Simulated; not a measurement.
Reaction: C3H5F (SMILES C/C=C\F) → CH3 (SMILES [CH3], doublet) + C2H2F (SMILES [H]/[C]=C/F, doublet) (the C-C bond breaks)
Each species at its own B3LYP-D3(BJ)/def2-TZVP minimum.

Total energies in hartree. Open shells are spin-unrestricted; no spin-orbit coupling. Cores are frozen in correlated methods. No relativity. The UHF reference of C2H2F ([H]/[C]=C/F, doublet) is spin-contaminated (<S^2> up to 0.18 over the pure value in the sets run).

```csv
species,HF/cc-pVTZ,CCSD(T)/cc-pVTZ,HF/cc-pVQZ,CCSD(T)/cc-pVQZ,CCSD(T)/cc-pVDZ,CCSDT(Q)/cc-pVDZ
1: C3H5F (SMILES C(/C)=C/F),-216.00543,-216.81395,-216.02134,-216.88051,-216.58954,-216.59182
"2: CH3 (SMILES [CH3], doublet)",-39.57748,-39.76098,-39.58026,-39.77245,-39.71583,-39.71634
"3: C2H2F (SMILES [C](/[H])=C\F, doublet)",-176.30333,-176.87773,-176.31690,-176.93147,-176.70070,-176.70310
```

Q: Work out the bond dissociation energy (enthalpy at 298 K, B3LYP-D3(BJ) rigid-rotor harmonic-oscillator terms) in kJ/mol: take Hartree-Fock from cc-pVQZ, extrapolate the CCSD(T) correlation energy as X^-3 (X = 3, 4), and add CCSDT(Q) - CCSD(T) in cc-pVDZ. The further terms named in the bracket sum to -0.00993 hartree. 1 hartree = 2625.5 kJ/mol.

A: 
Species 1: correlation (64·(-0.85917) - 27·(-0.80852))/37 = -0.89613; step -0.00228; E1 = -216.02134 + (-0.89613) + (-0.00228) = -216.91975
Species 2: correlation (64·(-0.19219) - 27·(-0.18350))/37 = -0.19853; step -0.00051; E2 = -39.58026 + (-0.19853) + (-0.00051) = -39.77930
Species 3: correlation (64·(-0.61457) - 27·(-0.57440))/37 = -0.64388; step -0.00240; E3 = -176.31690 + (-0.64388) + (-0.00240) = -176.96318
-1·E1 +1·E2 +1·E3 -0.00993 = 0.16734 hartree = 439.3 kJ/mol.
